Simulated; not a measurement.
Pulling on the C1–F2 bond in CF (multiplicity 2 held). Energies count from the point at 1.275 Å.


Unrestricted levels (U-) break spin symmetry where that is lower. Active spaces are followed from rest. Levels need not reach the same state.

Cores are frozen in the correlated methods.

Programs: an electronic-structure code (Gaussian orbitals). Each number belongs to the level named beside it.

U-PBE/cc-pVTZ gives 585.3 kJ/mol for the energy at R = 5.102 Å.

Q: Where do these levels fall relative to PBE: U-r2SCAN/cc-pVTZ, U-B3LYP/cc-pVTZ, U-wB97X-V/cc-pVTZ, U-MP2/cc-pVTZ, U-CCSD(T)/cc-pVTZ, SC-NEVPT2 on CASSCF(11,8)/cc-pVTZ, FIC-MRCISD+Q on CASSCF(11,8)/cc-pVTZ.

A: U-r2SCAN/cc-pVTZ -26.8; U-B3LYP/cc-pVTZ -25.5; U-wB97X-V/cc-pVTZ -19.1; U-MP2/cc-pVTZ -25.5; U-CCSD(T)/cc-pVTZ -51.4; SC-NEVPT2 on CASSCF(11,8)/cc-pVTZ -57.4; FIC-MRCISD+Q on CASSCF(11,8)/cc-pVTZ -59.6 kJ/mol. 0 of 7 lie above PBE; the widest gap is to FIC-MRCISD+Q on CASSCF(11,8)/cc-pVTZ.

Doubts at one or more of the structures used: a spin-contaminated determinant (U-PBE/cc-pVTZ, U-r2SCAN/cc-pVTZ, U-B3LYP/cc-pVTZ, U-wB97X-V/cc-pVTZ, U-MP2/cc-pVTZ, U-CCSD(T)/cc-pVTZ).

The program is a first-principles code.
